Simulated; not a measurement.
Born–Oppenheimer molecular dynamics of C4H3S + FH (10 atoms, charge -1, multiplicity 1). It starts from a relaxed structure.

The calculation used RKS PBE0-D4/STO-3G.

```
ensemble                      : NVE (velocity Verlet)
time step                     : 1 fs
steps asked                   : 600
starting velocities drawn for : 500 K
seed                          : 197186
```

First frame:

```xyz
10
Properties=species:S:1:pos:R:3
F -1.099 -0.475 -3.417
C 0.314 0.596 1.275
C -0.212 0.821 -0.055
C -0.268 -0.260 -0.918
S 0.387 -1.634 0.021
C 0.685 -0.703 1.465
H 0.406 1.372 2.042
H -0.550 1.820 -0.349
H -0.771 -0.393 -2.432
H 1.109 -1.143 2.368
```

Problem. What does the run give?

Solution. All steps were run.

```yaml
steps_done: 600
time_covered: 600 fs
mean_temperature_over_the_second_half: 246 K
spread_of_the_potential_energy_over_the_second_half: 5.7 meV per atom
mean_potential_energy_of_the_second_half_above_the_start: 26.7 meV per atom
```

The conserved energy stayed within 0.87 meV per atom of its start (net change 0.45 meV per atom), so the integration is sound. The temperature averaged 0.49 of the 500 K drawn at the start: a run that starts near a minimum puts about half its kinetic energy into the potential. A run of 0.6 ps of so small a system gives no equilibrium averages. Limits of this set-up: minimal basis, an anion without diffuse functions, the dipole of an ion depends on the origin.

Problem. What happens to the structure?

Solution. The same pairs are bonded in the first frame and the last. Pairs count as bonded within 1.25 times the sum of covalent radii (0.12 Å more for H–H). Another seed would give other details.

Problem. How do temperature and energy run in time?

Solution. 
```csv
time (fs),T (K),potential energy less start (eV),conserved less start (meV/atom)
0.0,500,0.000,0.00
20.0,218,0.297,0.58
40.0,247,0.268,0.66
60.0,225,0.287,0.34
80.0,232,0.280,0.35
100.0,256,0.257,0.53
120.0,200,0.317,0.68
140.0,243,0.269,0.34
160.0,199,0.315,0.38
180.0,331,0.180,0.57
200.0,261,0.253,0.61
220.0,242,0.270,0.33
240.0,249,0.264,0.42
260.0,143,0.376,0.76
280.0,295,0.218,0.58
300.0,309,0.200,0.25
320.0,197,0.317,0.39
340.0,169,0.350,0.76
360.0,291,0.221,0.45
380.0,276,0.234,0.32
400.0,279,0.233,0.44
420.0,220,0.296,0.68
440.0,185,0.331,0.60
460.0,351,0.156,0.24
480.0,284,0.228,0.46
500.0,181,0.338,0.77
520.0,239,0.273,0.37
540.0,233,0.279,0.33
560.0,210,0.306,0.65
580.0,286,0.228,0.64
600.0,221,0.293,0.45
```

Time of the run: 27 min on 1 thread of Arm Neoverse N1, on a shared host, peak memory 0.21 GiB.
